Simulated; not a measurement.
in.yaml

```yaml
crystal:
  periodic: [false, false, false]
  atoms:
    - {symbol: B, position_ang: [0.098530, -0.854846, -0.005842]}
    - {symbol: F, position_ang: [-0.066344, 0.259436, -0.962199]}
    - {symbol: F, position_ang: [0.010276, 0.227012, 0.965523]}
basis:
  gaussian: {orbitals: cc-pVDZ}
magnetization: {spin_polarized: false, initial_magnetization: 3}
correlation: {method: ccsdt_q, electrons: outside_noble_gas}
```

```sh
$ dft run in.yaml --threads 1 --pin off --events-out ev --progress --plain --max-ram 2393MiB
```

The program prints:

```
733 factors; integrals over basis functions are off by at most 1.5e-7 eV
mean field evaluation 1: about -6075.0033 eV, gradient 1.4e1 eV
mean field evaluation 2: about -6075.1248 eV, gradient 1.4e1 eV
mean field evaluation 4: about -6076.6705 eV, gradient 1.1e0 eV
mean field evaluation 8: about -6076.7079 eV, gradient 6.5e-1 eV
mean field evaluation 16: about -6077.0392 eV, gradient 4.4e-2 eV
mean field evaluation 32: about -6076.6919 eV, gradient 3.8e-1 eV
mean field evaluation 64: about -6076.9120 eV, gradient 2.5e-5 eV
mean field evaluation 96: about -6073.6154 eV, gradient 1.9e0 eV
mean field evaluation 128: about -6073.0050 eV, gradient 7.2e-1 eV
mean field evaluation 160: about -6064.4723 eV, gradient 1.1e1 eV
...
mean field evaluation 544: about -6071.3689 eV, gradient 2.2e1 eV
mean field evaluation 576: about -6072.9502 eV, gradient 1.5e1 eV
mean field evaluation 608: about -6072.1757 eV, gradient 6.5e0 eV
mean field evaluation 640: about -6076.7141 eV, gradient 4.7e0 eV
mean field evaluation 672: about -6069.6896 eV, gradient 9.6e-2 eV
mean field evaluation 704: about -6069.2460 eV, gradient 2.5e-3 eV
mean field evaluation 736: about -6073.5113 eV, gradient 8.0e-1 eV
mean field -6077.03917230 eV, -223.3270704169 hartree, gradient 2.3e-6 eV, S^2 3.750000; 17 other end points of the search recorded, 0 dependent functions left out
mean field evaluation 768: about -6066.2035 eV, gradient 3.6e1 eV
mean field evaluation 800: about -6071.7281 eV, gradient 1.1e1 eV
mean field evaluation 832: about -6076.7957 eV, gradient 2.8e0 eV
determinant -6077.03917230 eV, -223.3270704169 hartree, with singles and doubles -6088.63368175 eV, -223.7531607803 hartree
determinant -6076.91200439 eV, -223.3223970826 hartree, with singles and doubles -6088.62402138 eV, -223.7528057681 hartree
determinant -6076.69113375 eV, -223.3142802362 hartree, with singles and doubles -6088.70191788 eV, -223.7556684115 hartree
determinant -6076.26926665 eV, -223.2987769061 hartree, with singles and doubles -6087.24307787 eV, -223.7020570301 hartree
determinant -6076.09699954 eV, -223.2924462066 hartree, with singles and doubles -6087.13222115 eV, -223.6979831207 hartree
determinant -6075.29182256 eV, -223.2628564983 hartree, with singles and doubles -6087.40253289 eV, -223.7079168942 hartree
determinant -6074.61990194 eV, -223.2381638711 hartree, with singles and doubles -6085.54241055 eV, -223.6395586588 hartree
determinant -6073.87959173 eV, -223.2109579726 hartree, with singles and doubles -6085.51308907 eV, -223.6384811146 hartree
determinant -6073.68501959 eV, -223.2038075783 hartree, with singles and doubles -6085.48128812 eV, -223.6373124510 hartree
determinant -6072.92408230 eV, -223.1758436488 hartree, with singles and doubles -6084.03793124 eV, -223.5842700641 hartree
determinant -6072.66045843 eV, -223.1661556500 hartree, with singles and doubles -6083.85981813 eV, -223.5777245278 hartree
determinant -6077.03917230 eV, -223.3270704169 hartree, with singles and doubles -6088.67976624 eV, -223.7548543540 hartree
determinant -6076.91200439 eV, -223.3223970826 hartree, with singles and doubles -6088.67247970 eV, -223.7545865786 hartree
determinant -6076.69113375 eV, -223.3142802362 hartree, with singles and doubles -6088.70477452 eV, -223.7557733912 hartree
3 core orbitals not correlated: weight in the atoms' cores, before any rotation towards them, 1.000 or more for the frozen orbitals, at most 0.000 for the correlated occupied ones
reference -6076.69113375 eV, -223.3142802362 hartree; 10, 7 occupied and 29, 32 virtual orbitals, 733 factors
second order -11.62989040 eV of doubles, -0.26556973 eV of singles
Error: under a level shift the run must finish in double precision, so it needs 3.98 GiB of memory by its plan, which may be too low or too high, and 2.33 GiB are given
refused for memory
```

The run gave no result to rely on (out of memory).

Ran on 1 thread of Arm Neoverse V1, shared host: 90 s wall, 2.2 GiB peak host memory.
